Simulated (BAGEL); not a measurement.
# FCI/STO-3G (density fitting with cc-pvqz-jkfit) run of COF2 (carbonyl fluoride)

Aim: the vertical singlet–triplet gap of COF2 (carbonyl fluoride) at FCI/STO-3G (density fitting with cc-pvqz-jkfit), from 2 runs. 

The results are computed with BAGEL 1.2.2.

### 1 Starting point

COF2: 4 atoms, total charge 0, spin state singlet. SMILES: `O=C(F)F`. Geometry: relaxed at PBE0-D4/def2-TZVP.

Bond lengths: O1–C2 1.169 Å, C2–F3 1.309 Å, C2–F4 1.309 Å. Angles: O1–C2–F3 126.1°, O1–C2–F4 126.1°, F3–C2–F4 107.8°.

### 2 A single-point energy at FCI/STO-3G (density fitting with cc-pvqz-jkfit)

job.json

```json
{ "bagel": [

{
  "title": "molecule",
  "basis": "sto-3g",
  "df_basis": "cc-pvqz-jkfit",
  "angstrom": true,
  "geometry": [
    { "atom": "O", "xyz": [   -1.242660,   -0.157400,    0.153910 ] },
    { "atom": "C", "xyz": [   -0.091830,   -0.011630,    0.011370 ] },
    { "atom": "F", "xyz": [    0.845490,   -0.826670,    0.424670 ] },
    { "atom": "F", "xyz": [    0.488990,    0.995700,   -0.589960 ] }
  ]
},
{
  "title": "hf"
},
{
  "title": "fci",
  "nstate": 1,
  "ncore": 4
}

]}
```

Run with:

```sh
$ BAGEL_NUM_THREADS=1 BAGEL job.json > job.out
```

Standard output:

```text
* using 1 threads per process

  ===============================================================
  ===============================================================

  *** Geometry ***

  { "atom" : "O", "xyz" : [     -2.348287,     -0.297443,      0.290848 ] },
  { "atom" : "C", "xyz" : [     -0.173534,     -0.021978,      0.021486 ] },
  { "atom" : "F", "xyz" : [      1.597745,     -1.562180,      0.802510 ] },
  { "atom" : "F", "xyz" : [      0.924057,      1.881600,     -1.114863 ] },

  Number of auxiliary basis functions:      424

  Since a DF basis is specified, we compute 2- and 3-index integrals:
    o Being stored without compression. Storage requirement is 0.001 GB

  Number of basis functions:       20
  Number of electrons      :       32

    * METHOD: MOLECULE                             0.11

  *** RHF ***

  === Nuclear Repulsion ===
   120.1364229408

      * DIIS with orbital gradients will be used.

  === RHF iteration (sto-3g) ===
      0       -307.09656874          0.04336542           0.01
      1       -307.25248680          0.02251130           0.01
      2       -307.29766397          0.00319223           0.01
[... 8 lines of this table left out ...]
     11       -307.30025714          0.00000000           0.01
    * SCF iteration converged.

    * Permanent dipole moment:
           (   -0.345198,    -0.043729,     0.042759) a.u.

    * METHOD: HF                                   0.15

  ---------------------------
        FCI calculation
  ---------------------------

  Performs exactly the same way as Knowles & Handy 1984 CPL

  o alpha-beta strings
      length:          3640
  o size of the space
      determinant space:  3312400
      spin-adapted space: 866320

  o single displacement lists (alpha)
      length:        109200
  o single displacement lists (beta)
      length:        109200

     guess   0:   closed 111111111111....     open ................

  === FCI iteration ===

      0  0      -307.30025714     3.30e-04     13.21
      1  0      -307.44660104     1.55e-04     12.61
      2  0      -307.46899144     7.06e-05     12.02
[... 16 lines of this table left out ...]
     19  0 *    -307.47423390     8.95e-11     11.20

     * ci vector, state   0, <S^2> = 0.0000
       222222222222....     0.9485598809
       2222222222.22...    -0.1346717025
       2222222222baa.b.     0.0515045454
       2222222222abb.a.     0.0515045454

    * METHOD: FCI                                230.80

  ===============================================================
```

It took 3.9 min on 1 thread of Arm Neoverse V2, shared host; peak memory 7.9 GiB.

### 3 The triplet at the same level

fci.json

```json
{ "bagel" : [

{
  "title" : "molecule",
  "basis" : "sto-3g",
  "df_basis" : "cc-pvqz-jkfit",
  "angstrom" : true,
  "geometry" : [
    { "atom" : "O", "xyz" : [   -1.242660,   -0.157400,    0.153910 ] },
    { "atom" : "C", "xyz" : [   -0.091830,   -0.011630,    0.011370 ] },
    { "atom" : "F", "xyz" : [    0.845490,   -0.826670,    0.424670 ] },
    { "atom" : "F", "xyz" : [    0.488990,    0.995700,   -0.589960 ] }
  ]
},
{
  "title" : "hf"
},
{
  "title" : "fci",
  "nstate" : 1,
  "ncore" : 4,
  "nspin" : 2
}

]}
```

Run with:

```sh
$ BAGEL_NUM_THREADS=1 BAGEL fci.json > fci.out
```

Standard output:

```text
* using 1 threads per process

  ===============================================================
  ===============================================================

  *** Geometry ***

  { "atom" : "O", "xyz" : [     -2.348287,     -0.297443,      0.290848 ] },
  { "atom" : "C", "xyz" : [     -0.173534,     -0.021978,      0.021486 ] },
  { "atom" : "F", "xyz" : [      1.597745,     -1.562180,      0.802510 ] },
  { "atom" : "F", "xyz" : [      0.924057,      1.881600,     -1.114863 ] },

  Number of auxiliary basis functions:      424

  Since a DF basis is specified, we compute 2- and 3-index integrals:
    o Being stored without compression. Storage requirement is 0.001 GB

  Number of basis functions:       20
  Number of electrons      :       32

    * METHOD: MOLECULE                             0.11

  *** RHF ***

  === Nuclear Repulsion ===
   120.1364229408

      * DIIS with orbital gradients will be used.

  === RHF iteration (sto-3g) ===
      0       -307.09656874          0.04336542           0.01
      1       -307.25248680          0.02251130           0.01
      2       -307.29766397          0.00319223           0.01
[... 8 lines of this table left out ...]
     11       -307.30025714          0.00000000           0.01
    * SCF iteration converged.

    * Permanent dipole moment:
           (   -0.345198,    -0.043729,     0.042759) a.u.

    * METHOD: HF                                   0.14

  ---------------------------
        FCI calculation
  ---------------------------

  Performs exactly the same way as Knowles & Handy 1984 CPL

  o alpha-beta strings
      length:          4928
  o size of the space
      determinant space:  2446080
      spin-adapted space: 1485120

  o single displacement lists (alpha)
      length:         29120
  o single displacement lists (beta)
      length:        288288

     guess   0:   closed 11111111111.....     open ...........11...

  === FCI iteration ===

      0  0      -307.07400317     3.65e-04      9.57
      1  0      -307.21548043     1.68e-04      9.58
      2  0      -307.23798334     7.09e-05      9.49
[... 16 lines of this table left out ...]
     19  0      -307.24226521     7.81e-10      9.80
    ** throwing out 1 trial vectors **
     20  0      -307.24226521     3.62e-10     10.67
    ** throwing out 1 trial vectors **
     21  0      -307.24226521     1.65e-10      9.81
    ** throwing out 1 trial vectors **
     22  0 *    -307.24226521     7.64e-11      8.75

     * ci vector, state   0, <S^2> = 2.0000
       22222222222aa...    -0.9339080649
       2222222222aa2...     0.1572304425
       2222a2222222a...    -0.1302213794
       222222222a22a...     0.0963304123
       2222a22222a22...    -0.0802558728
       22222a22222a2...    -0.0583728512
       2222a222222ba.a.    -0.0545663006

    * METHOD: FCI                                225.43

  ===============================================================
```

It took 3.8 min on 1 thread of Arm Neoverse V2, shared host; peak memory 5.9 GiB.

### 4 What came out

At FCI/STO-3G (density fitting with cc-pvqz-jkfit), 4 core orbitals frozen:

| quantity | value |
| --- | --- |
| singlet: total energy | -307.47423 Eh |
| triplet: total energy | -307.24227 Eh |
| vertical energy of the triplet above the singlet | 6.312 eV |

What this shows: At this shape the triplet lies 6.31 eV (609 kJ/mol) above the singlet. In a minimal basis such a difference can be off by several eV, whatever the method.
